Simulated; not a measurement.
Born–Oppenheimer molecular dynamics of CHO$_{3}$ (5 atoms, charge 0, multiplicity 2). It goes on from the last frame of an earlier run, with new velocities.

Theory: UKS revPBE/STO-3G.

* ensemble: NVT, Nosé–Hoover chain
* time step: 2.5 fs
* steps asked: 40
* set temperature: 500 K
* thermostat: time constant 20 fs, chain length 3
* seed: 705932

First frame:

```xyz
5
Properties=species:S:1:pos:R:3
O 0.804 -1.203 0.812
C 0.045 -0.383 0.157
O -1.152 -0.763 -0.210
O 0.555 0.966 -0.119
H -0.230 1.322 -0.669
```

(1) How far do the bonds stretch over the last three quarters of this one trajectory? (Pairs bonded in most of those frames.)

## Answers

(1) 
```
 bond  mean (Å)  spread (Å)  shortest  longest
O1–C2     1.335       0.040      1.25     1.41
C2–O3     1.342       0.026      1.31     1.39
C2–O4     1.448       0.022      1.41     1.49
O4–H5     1.063       0.068      0.94     1.15
```

Mean temperature of the second half: 571 K. The conserved energy wandered by up to 48.2 meV per atom (net -2.8 meV per atom), which is poor conservation. The mean temperature of the second half is 14 % above the set value. A step of 2.5 fs is long for free X–H stretches (periods near 10 fs) and can bias their spread and the temperature. A run of 0.1 ps of so small a system gives no equilibrium averages. Limits of this set-up: minimal basis.

Time of the run: 36 s on 1 thread of Arm Neoverse V2, on a shared host, peak memory 0.086 GiB.
